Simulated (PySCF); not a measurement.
# C4H8O2 (butyric acid) at 6 levels

Aim: a comparison of 6 runs (HF/STO-3G, HF/def2-SVP, B3LYP/6-31G*, CAM-B3LYP/def2-SVP, PBE0/def2-SVP, r2SCAN/6-311+G**) of C4H8O2 (butyric acid). 

Program for the calculation: PySCF 2.14.0.

## Step 1: The structure to begin with

The species is C4H8O2 (14 atoms), meant as a singlet with charge 0. As SMILES, `CCCC(=O)O`. The shape is that of a PBE0-D4/def2-TZVP optimisation. This is one conformer, not always the lowest.

Bond lengths: C1–C2 1.519 Å, C2–C3 1.527 Å, C3–C4 1.501 Å, C4–O5 1.201 Å, C4–O6 1.347 Å, C1–H7 1.093 Å, C1–H8 1.093 Å, C1–H9 1.092 Å, C2–H10 1.094 Å, C2–H11 1.093 Å, C3–H12 1.095 Å, C3–H13 1.091 Å, O6–H14 0.967 Å. Some angles: C1–C2–C3 112.9°, C2–C3–C4 113.3°, C3–C4–O5 125.9°, C3–C4–O6 112.0°, O5–C4–O6 122.1°, C1–C2–H10 109.8°, C1–C2–H11 110.1°, C3–C2–H10 108.0°, C3–C2–H11 109.2°, C2–C1–H7 111.4°.

## Step 2: Energy and forces at HF/STO-3G (run 1)

Contents of run.py:

```python
# CCCC(=O)O
import pyscf.grad
from pyscf import gto, scf

mol = gto.M(
    atom=[
    ('C', (-0.645840, 0.993790, 1.157890)),
    ('C', (-0.617450, 0.806450, -0.349040)),
    ('C', (-0.402320, -0.647170, -0.763400)),
    ('C', (0.897730, -1.217930, -0.275680)),
    ('O', (1.025050, -2.205320, 0.395840)),
    ('O', (1.954130, -0.488310, -0.683910)),
    ('H', (0.301560, 0.696100, 1.615410)),
    ('H', (-1.434980, 0.392190, 1.616680)),
    ('H', (-0.824700, 2.038310, 1.420850)),
    ('H', (-1.562220, 1.146200, -0.783220)),
    ('H', (0.169050, 1.424920, -0.788950)),
    ('H', (-0.405690, -0.724650, -1.855400)),
    ('H', (-1.195280, -1.288560, -0.376750)),
    ('H', (2.740960, -0.925980, -0.330330)),
],
    basis='sto-3g',
    max_memory=1860,
    verbose=4,
    charge=0,
    spin=0,
)

hf = scf.RHF(mol)
hf.conv_tol = 1e-10
hf.kernel()
if not hf.converged:
    hf = hf.newton().run(hf.mo_coeff, hf.mo_occ)

energy = hf.e_tot
print('E(%s) = %.9f' % ('HF', energy))
grad = hf.Gradients().kernel()
dip = hf.dip_moment()
pop, q = hf.mulliken_pop()
```

Run with:

```bash
$ OMP_NUM_THREADS=1 python run.py
```

Standard output:

```text
PySCF version 2.14.0

[... 70 lines left out ...]
converged SCF energy = -301.964497421319
[... 12 lines left out ...]
Dipole moment(X, Y, Z, Debye): -0.01986,  0.83713, -0.46647
[... 53 lines left out ...]
charge of   13H =      0.21647
```

Run time: 2.2 s. Hardware: 1 thread of Arm Neoverse V2, shared host; peak memory 0.12 GiB.

## Step 3: Energy and gradient at HF/def2-SVP (run 2)

Contents of job.py:

```python
# CCCC(=O)O
from pyscf import gto

molecule = gto.M(
    atom='''
C     -1.220461     1.877991     2.188095
C     -1.166811     1.523970    -0.659590
C     -0.760275    -1.222974    -1.442617
C      1.696464    -2.301554    -0.520960
O      1.937064    -4.167451     0.748029
O      3.692771    -0.922772    -1.292403
H      0.569866     1.315438     3.052682
H     -2.711719     0.741132     3.055082
H     -1.558457     3.851848     2.685017
H     -2.952168     2.166004    -1.480071
H      0.319458     2.692709    -1.490899
H     -0.766643    -1.369390    -3.506198
H     -2.258752    -2.435025    -0.711954
H      5.179664    -1.749849    -0.624233
''',
    unit='bohr',
    max_memory=1860,
    basis='def2-svp',
    charge=0,
    spin=0,
    verbose=3,
)

mf = molecule.RHF()
mf.conv_tol = 1e-10
mf.kernel()
if not mf.converged:
    mf = mf.newton().run(mf.mo_coeff, mf.mo_occ)

energy = mf.e_tot
print('E(%s) = %.9f' % ('HF', energy))
grad = mf.nuc_grad_method().kernel()
dip = mf.dip_moment()
pop, q = mf.mulliken_pop()
```

Run with:

```bash
$ OMP_NUM_THREADS=1 python job.py
```

Standard output:

```text
converged SCF energy = -305.65359311759
[... 9 lines left out ...]
Dipole moment(X, Y, Z, Debye): -0.18942,  1.74171, -0.93932
[... 139 lines left out ...]
charge of   13H =      0.21551
```

Wall time 14 s (1 thread of Arm Neoverse V2, shared host); peak memory 0.34 GiB.

Run 3 isn't shown in full; the table further down has it.

## Step 4: Energy and forces at CAM-B3LYP/def2-SVP (run 4)

Contents of job.py:

```python
import pyscf.grad
from pyscf import gto, dft

mol = gto.M(
    atom=[
    ('C', (-0.645840, 0.993790, 1.157890)),
    ('C', (-0.617450, 0.806450, -0.349040)),
    ('C', (-0.402320, -0.647170, -0.763400)),
    ('C', (0.897730, -1.217930, -0.275680)),
    ('O', (1.025050, -2.205320, 0.395840)),
    ('O', (1.954130, -0.488310, -0.683910)),
    ('H', (0.301560, 0.696100, 1.615410)),
    ('H', (-1.434980, 0.392190, 1.616680)),
    ('H', (-0.824700, 2.038310, 1.420850)),
    ('H', (-1.562220, 1.146200, -0.783220)),
    ('H', (0.169050, 1.424920, -0.788950)),
    ('H', (-0.405690, -0.724650, -1.855400)),
    ('H', (-1.195280, -1.288560, -0.376750)),
    ('H', (2.740960, -0.925980, -0.330330)),
],
    charge=0,
    basis='def2-svp',
    verbose=4,
    max_memory=1860,
)

ks = dft.RKS(mol)
ks.xc = 'cam-b3lyp'
ks.grids.level = 5
ks.conv_tol = 1e-10
ks.kernel()
if not ks.converged:
    ks = ks.newton().run(ks.mo_coeff, ks.mo_occ)

etot = ks.e_tot
print('E = %.10f Eh' % etot)
grad = ks.Gradients().kernel()
dip = ks.dip_moment()
pop, q = ks.mulliken_pop()
```

Run with:

```bash
$ OMP_NUM_THREADS=1 python job.py
```

Standard output:

```text
PySCF version 2.14.0

[... 86 lines left out ...]
converged SCF energy = -307.34321427458
[... 13 lines left out ...]
Dipole moment(X, Y, Z, Debye):  0.01595,  1.51517, -0.81579
[... 139 lines left out ...]
charge of   13H =      0.18143
```

Run time: 1.7 min. Hardware: 1 thread of Arm Neoverse V2, shared host; peak memory 1.3 GiB.

Run 5 isn't shown in full; the table further down has it.

## Step 5: Energy and forces at r2SCAN/6-311+G(d,p) (run 6)

Contents of run.py:

```python
from pyscf import gto, dft

mol = gto.M(
    atom=[
    ('C', (-0.645840, 0.993790, 1.157890)),
    ('C', (-0.617450, 0.806450, -0.349040)),
    ('C', (-0.402320, -0.647170, -0.763400)),
    ('C', (0.897730, -1.217930, -0.275680)),
    ('O', (1.025050, -2.205320, 0.395840)),
    ('O', (1.954130, -0.488310, -0.683910)),
    ('H', (0.301560, 0.696100, 1.615410)),
    ('H', (-1.434980, 0.392190, 1.616680)),
    ('H', (-0.824700, 2.038310, 1.420850)),
    ('H', (-1.562220, 1.146200, -0.783220)),
    ('H', (0.169050, 1.424920, -0.788950)),
    ('H', (-0.405690, -0.724650, -1.855400)),
    ('H', (-1.195280, -1.288560, -0.376750)),
    ('H', (2.740960, -0.925980, -0.330330)),
],
    spin=0,
    max_memory=1860,
    verbose=3,
    basis='6-311+g**',
)

myscf = dft.RKS(mol)
myscf.xc = 'r2scan'
myscf.conv_tol = 1e-10
myscf.grids.level = 5
myscf.kernel()
if not myscf.converged:
    myscf = myscf.newton().run(myscf.mo_coeff, myscf.mo_occ)

e_tot = myscf.e_tot
print(f'total energy: {e_tot:.8f} hartree')
grad = myscf.nuc_grad_method().kernel()
myscf.analyze()
```

Run with:

```bash
$ OMP_NUM_THREADS=1 python run.py
```

Standard output:

```text
converged SCF energy = -307.63655806243
[... 34 lines left out ...]
MO #25  energy= -0.029626806752173 occ= 0
[... 30 lines left out ...]
MO #56  energy= 0.307011882111871  occ= 0
[... 30 lines left out ...]
MO #87  energy= 0.97380341931536   occ= 0
[... 30 lines left out ...]
MO #118 energy= 1.86545984508801   occ= 0
[... 30 lines left out ...]
MO #149 energy= 2.9649396790463    occ= 0
[... 30 lines left out ...]
MO #180 energy= 50.1033602601303   occ= 0
[... 15 lines left out ...]
Dipole moment(X, Y, Z, Debye): -0.18595,  1.68248, -0.89915
```

Wall time 4.8 min (1 thread of Arm Neoverse V2, shared host); peak memory 2.5 GiB.

## Step 6: All runs side by side

```csv
run,level,integration grid,energy (Eh),dipole moment (D),HOMO energy (eV),LUMO energy (eV),wall time
1,HF/STO-3G,–,-301.964497,0.96,-9.18,8.65,2.2 s
2,HF/def2-SVP,–,-305.653593,1.99,-12.10,4.35,14 s
3,B3LYP/6-31G* (spherical functions),5,-307.702414,1.70,-7.31,0.40,56 s
4,CAM-B3LYP/def2-SVP,5,-307.343214,1.72,-9.23,1.71,1.7 min
5,PBE0/def2-SVP,5,-307.140243,1.74,-7.79,0.46,70 s
6,r2SCAN/6-311+G**,5,-307.636558,1.92,-6.72,-0.81,4.8 min
```

## Step 7: Outcome

| quantity | value |
| --- | --- |
| run 6: total energy | -307.63656 Eh |
| run 6: dipole moment | 1.92 D |
| run 6: HOMO energy | -6.72 eV |
| run 6: LUMO energy | -0.81 eV |
| run 6: HOMO–LUMO gap | 5.91 eV |
| run 6: largest force on an atom | 0.728 eV/Å |

**Reading.** The dipole moment (its size) runs from 0.96 D (HF/STO-3G) to 1.99 D (HF/def2-SVP). The HOMO–LUMO gap runs from 5.91 eV (r2SCAN/6-311+G**) to 17.82 eV (HF/STO-3G). The two ends differ in method and basis. Totals of different functionals can't be ranked against each other. In run 1 the basis is minimal, so the values are rough. All runs together took 8.9 min, the longest 4.8 min.
